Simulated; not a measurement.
**Nudged elastic band run: BClH₆Si**

input.yaml

```yaml
crystal:
  periodic: [false, false, false]
  atoms:
    - { symbol: B, position_ang: [0.055875, -0.41806, 0.059194] }
    - { symbol: H, position_ang: [-0.036615, -0.983949, 1.117219] }
    - { symbol: Cl, position_ang: [1.674213, -0.277031, -0.649923] }
    - { symbol: H, position_ang: [-0.883031, -0.167363, -0.650131] }
    - { symbol: Si, position_ang: [0.455417, 2.499712, 1.020623] }
    - { symbol: H, position_ang: [1.776119, 2.289479, 1.674181] }
    - { symbol: H, position_ang: [0.608844, 2.956747, -0.386064] }
    - { symbol: H, position_ang: [-0.382289, 3.454571, 1.804091] }
    - { symbol: H, position_ang: [-0.260932, 1.169895, 1.00571] }
basis:
  gaussian: { orbitals: def2-SVP }
hamiltonian:
  xc: r2scan
neb:
  order_check: false
  images: 5
  f_tol: 0.05
  max_iterations: 60
  initial_path: linear
  final_atoms:
    - { symbol: B, position_ang: [0.28540207, 0.64969321, -0.45255669] }
    - { symbol: H, position_ang: [-0.54774592, -0.76280532, 1.990447] }
    - { symbol: Cl, position_ang: [1.6833963, -0.28893779, -0.94448434] }
    - { symbol: H, position_ang: [-0.78939971, 0.20957998, -0.78338435] }
    - { symbol: Si, position_ang: [0.56114604, 2.39403756, 0.5317342] }
    - { symbol: H, position_ang: [1.69088514, 2.29183629, 1.50628975] }
    - { symbol: H, position_ang: [0.92137134, 3.43824711, -0.48241651] }
    - { symbol: H, position_ang: [-0.66698381, 2.85420014, 1.25002181] }
    - { symbol: H, position_ang: [-0.13047044, -0.26185018, 2.37924914] }
```

Launched with:

```bash
$ dft run input.yaml --threads 2 --pin off --max-ram 3072MiB --backend cpu --events-out ev --progress --plain --runs-dir out
```

Output, in part (warnings, iteration lines, the closing report on the highest movable image, with atoms numbered from 0):

```
NEB end point (image 0): max|allowed force component| = 2.501e-2 eV/Å (the criterion of neb.relax_end_points is 1.000e-2)
NEB end point (image 6): max|allowed force component| = 3.117e-2 eV/Å (the criterion of neb.relax_end_points is 1.000e-2)
NEB iter   1: max|band force component| = 4.521e0 eV/Å  barrier→ = 3.4867 eV  barrier← = 3.0352 eV  Δτ_max = 0.2000 Å  (181 SCF iters)
NEB iter   2: max|band force component| = 3.980e0 eV/Å  barrier→ = 2.1398 eV  barrier← = 1.6883 eV  Δτ_max = 0.2000 Å  (153 SCF iters)
NEB iter   3: max|band force component| = 1.556e0 eV/Å  barrier→ = 0.9302 eV  barrier← = 0.4787 eV  Δτ_max = 0.2000 Å  (158 SCF iters)
NEB iter   4: max|band force component| = 1.562e0 eV/Å  barrier→ = 0.7529 eV  barrier← = 0.3014 eV  Δτ_max = 0.0991 Å  (140 SCF iters)
NEB iter   5: max|band force component| = 5.695e-1 eV/Å  barrier→ = 0.5799 eV  barrier← = 0.1283 eV  Δτ_max = 0.1917 Å  (137 SCF iters)
NEB iter   6: max|band force component| = 1.629e0 eV/Å  barrier→ = 0.6631 eV  barrier← = 0.2116 eV  Δτ_max = 0.0981 Å  (137 SCF iters)
NEB iter   7: max|band force component| = 4.157e-1 eV/Å  barrier→ = 0.5775 eV  barrier← = 0.1260 eV  CI = image 4  Δτ_max = 0.0974 Å  (137 SCF iters)
NEB iter   8: max|band force component| = 2.246e-1 eV/Å  barrier→ = 0.5756 eV  barrier← = 0.1240 eV  CI = image 4  Δτ_max = 0.1328 Å  (137 SCF iters)
NEB iter   9: max|band force component| = 2.254e-1 eV/Å  barrier→ = 0.5726 eV  barrier← = 0.1210 eV  CI = image 4  Δτ_max = 0.0672 Å  (136 SCF iters)
NEB iter  10: max|band force component| = 2.770e-1 eV/Å  barrier→ = 0.5689 eV  barrier← = 0.1174 eV  CI = image 4  Δτ_max = 0.0334 Å  (138 SCF iters)
NEB iter  11: max|band force component| = 1.266e-1 eV/Å  barrier→ = 0.5677 eV  barrier← = 0.1161 eV  CI = image 4  Δτ_max = 0.0667 Å  (139 SCF iters)
NEB iter  12: max|band force component| = 9.162e-2 eV/Å  barrier→ = 0.5671 eV  barrier← = 0.1155 eV  CI = image 4  Δτ_max = 0.0666 Å  (138 SCF iters)
NEB iter  13: max|band force component| = 1.020e-1 eV/Å  barrier→ = 0.5668 eV  barrier← = 0.1153 eV  CI = image 4  Δτ_max = 0.0334 Å  (139 SCF iters)
NEB iter  14: max|band force component| = 1.086e-1 eV/Å  barrier→ = 0.5667 eV  barrier← = 0.1152 eV  CI = image 4  Δτ_max = 0.0168 Å  (135 SCF iters)
NEB iter  15: max|band force component| = 9.909e-2 eV/Å  barrier→ = 0.5667 eV  barrier← = 0.1152 eV  CI = image 4  Δτ_max = 0.0168 Å  (123 SCF iters)
NEB iter  16: max|band force component| = 1.711e-1 eV/Å  barrier→ = 0.5667 eV  barrier← = 0.1152 eV  CI = image 4  Δτ_max = 0.0335 Å  (119 SCF iters)
NEB iter  17: max|band force component| = 2.698e-1 eV/Å  barrier→ = 0.5667 eV  barrier← = 0.1151 eV  CI = image 4  Δτ_max = 0.0669 Å  (120 SCF iters)
NEB iter  18: max|band force component| = 3.712e-1 eV/Å  barrier→ = 0.5667 eV  barrier← = 0.1151 eV  CI = image 4  Δτ_max = 0.1343 Å  (121 SCF iters)
NEB iter  19: max|band force component| = 2.577e-1 eV/Å  barrier→ = 0.5667 eV  barrier← = 0.1151 eV  CI = image 4  Δτ_max = 0.1331 Å  (120 SCF iters)
NEB iter  20: max|band force component| = 2.788e-1 eV/Å  barrier→ = 0.5667 eV  barrier← = 0.1151 eV  CI = image 4  Δτ_max = 0.0666 Å  (124 SCF iters)
NEB iter  21: max|band force component| = 3.828e-1 eV/Å  barrier→ = 0.5667 eV  barrier← = 0.1151 eV  CI = image 4  Δτ_max = 0.0335 Å  (122 SCF iters)
NEB iter  22: max|band force component| = 3.316e-1 eV/Å  barrier→ = 0.5667 eV  barrier← = 0.1151 eV  CI = image 4  Δτ_max = 0.0665 Å  (113 SCF iters)
NEB iter  23: max|band force component| = 2.076e-1 eV/Å  barrier→ = 0.5667 eV  barrier← = 0.1151 eV  CI = image 4  Δτ_max = 0.1311 Å  (114 SCF iters)
NEB iter  24: max|band force component| = 1.333e-1 eV/Å  barrier→ = 0.5667 eV  barrier← = 0.1151 eV  CI = image 4  Δτ_max = 0.1329 Å  (119 SCF iters)
NEB iter  25: max|band force component| = 1.765e-1 eV/Å  barrier→ = 0.5667 eV  barrier← = 0.1151 eV  CI = image 4  Δτ_max = 0.0671 Å  (113 SCF iters)
NEB iter  26: max|band force component| = 1.438e-1 eV/Å  barrier→ = 0.5667 eV  barrier← = 0.1151 eV  CI = image 4  Δτ_max = 0.0668 Å  (117 SCF iters)
NEB iter  27: max|band force component| = 9.634e-2 eV/Å  barrier→ = 0.5667 eV  barrier← = 0.1151 eV  CI = image 4  Δτ_max = 0.0667 Å  (118 SCF iters)
NEB iter  28: max|band force component| = 7.300e-2 eV/Å  barrier→ = 0.5667 eV  barrier← = 0.1151 eV  CI = image 4  Δτ_max = 0.0669 Å  (122 SCF iters)
NEB iter  29: max|band force component| = 7.249e-2 eV/Å  barrier→ = 0.5667 eV  barrier← = 0.1151 eV  CI = image 4  Δτ_max = 0.0335 Å  (117 SCF iters)
NEB iter  30: max|band force component| = 6.461e-2 eV/Å  barrier→ = 0.5667 eV  barrier← = 0.1151 eV  CI = image 4  Δτ_max = 0.0337 Å  (110 SCF iters)
NEB iter  31: max|band force component| = 1.534e-1 eV/Å  barrier→ = 0.5667 eV  barrier← = 0.1151 eV  CI = image 4  Δτ_max = 0.0337 Å  (117 SCF iters)
NEB iter  32: max|band force component| = 2.746e-1 eV/Å  barrier→ = 0.5667 eV  barrier← = 0.1151 eV  CI = image 4  Δτ_max = 0.0674 Å  (112 SCF iters)
NEB iter  33: max|band force component| = 4.470e-1 eV/Å  barrier→ = 0.5667 eV  barrier← = 0.1151 eV  CI = image 4  Δτ_max = 0.1323 Å  (118 SCF iters)
NEB iter  34: max|band force component| = 6.083e-1 eV/Å  barrier→ = 0.5667 eV  barrier← = 0.1151 eV  CI = image 4  Δτ_max = 0.1949 Å  (117 SCF iters)
NEB iter  35: max|band force component| = 7.727e-1 eV/Å  barrier→ = 0.5667 eV  barrier← = 0.1151 eV  CI = image 4  Δτ_max = 0.1986 Å  (119 SCF iters)
NEB iter  36: max|band force component| = 3.495e-1 eV/Å  barrier→ = 0.5667 eV  barrier← = 0.1151 eV  CI = image 4  Δτ_max = 0.2000 Å  (116 SCF iters)
NEB iter  37: max|band force component| = 4.380e-1 eV/Å  barrier→ = 0.5667 eV  barrier← = 0.1151 eV  CI = image 4  Δτ_max = 0.1011 Å  (119 SCF iters)
NEB iter  38: max|band force component| = 3.043e-1 eV/Å  barrier→ = 0.5667 eV  barrier← = 0.1151 eV  CI = image 4  Δτ_max = 0.1006 Å  (111 SCF iters)
NEB iter  39: max|band force component| = 2.774e-1 eV/Å  barrier→ = 0.5667 eV  barrier← = 0.1151 eV  CI = image 4  Δτ_max = 0.0991 Å  (116 SCF iters)
NEB iter  40: max|band force component| = 1.003e-1 eV/Å  barrier→ = 0.5667 eV  barrier← = 0.1151 eV  CI = image 4  Δτ_max = 0.1972 Å  (117 SCF iters)
NEB iter  41: max|band force component| = 2.332e-1 eV/Å  barrier→ = 0.5667 eV  barrier← = 0.1151 eV  CI = image 4  Δτ_max = 0.0985 Å  (112 SCF iters)
NEB iter  42: max|band force component| = 1.221e-1 eV/Å  barrier→ = 0.5667 eV  barrier← = 0.1151 eV  CI = image 4  Δτ_max = 0.0996 Å  (115 SCF iters)
NEB iter  43: max|band force component| = 1.672e-1 eV/Å  barrier→ = 0.5667 eV  barrier← = 0.1151 eV  CI = image 4  Δτ_max = 0.0498 Å  (115 SCF iters)
NEB iter  44: max|band force component| = 1.014e-1 eV/Å  barrier→ = 0.5667 eV  barrier← = 0.1151 eV  CI = image 4  Δτ_max = 0.0502 Å  (115 SCF iters)
NEB iter  45: max|band force component| = 5.676e-2 eV/Å  barrier→ = 0.5667 eV  barrier← = 0.1151 eV  CI = image 4  Δτ_max = 0.0499 Å  (110 SCF iters)
NEB iter  46: max|band force component| = 2.478e-2 eV/Å  barrier→ = 0.5667 eV  barrier← = 0.1151 eV  CI = image 4  Δτ_max = 0.0000 Å  (239 SCF iters)
Total energy: -21164.53234104 eV, -777.7822176980 hartree
Atom 0 at     0.165801     0.449407     0.026122 Å, force    -0.000007     0.000003     0.000004 eV/Å
Atom 1 at    -0.527614    -0.439769     1.437429 Å, force     0.000004    -0.000006     0.000000 eV/Å
Atom 2 at     1.491145    -0.603380    -0.537543 Å, force     0.000003    -0.000000     0.000000 eV/Å
Atom 3 at    -0.944810     0.185523    -0.374038 Å, force    -0.000000    -0.000000    -0.000003 eV/Å
Atom 4 at     0.616067     2.347691     0.583031 Å, force     0.000001    -0.000002    -0.000001 eV/Å
Atom 5 at     1.850336     2.416339     1.426080 Å, force     0.000001    -0.000001    -0.000000 eV/Å
Atom 6 at     0.861252     3.133128    -0.667292 Å, force    -0.000000    -0.000001     0.000001 eV/Å
Atom 7 at    -0.503255     3.000217     1.334492 Å, force     0.000001     0.000001     0.000001 eV/Å
Atom 8 at    -0.001320     0.034845     1.766621 Å, force    -0.000002     0.000006    -0.000001 eV/Å
Dipole moment:    -0.215453    -0.094401     0.262880 e Å
```

The run converged. A structure lower than the first end lies on the path between it and the top, so the climb from that side starts below the end, which may itself be a saddle point or a shallow side well. Another band between the same ends (5 images) ends at a top of the same energy, where a vibrational analysis finds 1 clearly imaginary mode. The orbitals stay closed-shell, which can raise the energy where a bond breaks towards radicals; this wasn't checked here.

Final band (atoms are numbered from 1 in the order of the input):

```json
{"image": "0", "path coordinate (Å)": "0.00", "energy (kJ/mol)": "0.0", "B1–H2 (Å)": "1.20", "Si5–H9 (Å)": "1.51", "B1–Si5 (Å)": "3.10"}
{"image": "1", "path coordinate (Å)": "1.30", "energy (kJ/mol)": "-0.4", "B1–H2 (Å)": "1.21", "Si5–H9 (Å)": "1.56", "B1–Si5 (Å)": "2.50"}
{"image": "2", "path coordinate (Å)": "2.60", "energy (kJ/mol)": "0.7", "B1–H2 (Å)": "1.21", "Si5–H9 (Å)": "1.53", "B1–Si5 (Å)": "2.78"}
{"image": "3", "path coordinate (Å)": "3.89", "energy (kJ/mol)": "1.3", "B1–H2 (Å)": "1.22", "Si5–H9 (Å)": "1.65", "B1–Si5 (Å)": "2.25"}
{"image": "4", "path coordinate (Å)": "5.19", "energy (kJ/mol)": "54.7", "B1–H2 (Å)": "1.81", "Si5–H9 (Å)": "2.67", "B1–Si5 (Å)": "2.03"}
{"image": "5", "path coordinate (Å)": "5.86", "energy (kJ/mol)": "45.8", "B1–H2 (Å)": "2.41", "Si5–H9 (Å)": "3.06", "B1–Si5 (Å)": "2.02"}
{"image": "6", "path coordinate (Å)": "6.52", "energy (kJ/mol)": "43.6", "B1–H2 (Å)": "2.94", "Si5–H9 (Å)": "3.31", "B1–Si5 (Å)": "2.02"}
```

Time of the run: 9.2 min on 2 threads of Arm Neoverse V1, on a shared host, peak memory 0.16 GiB.
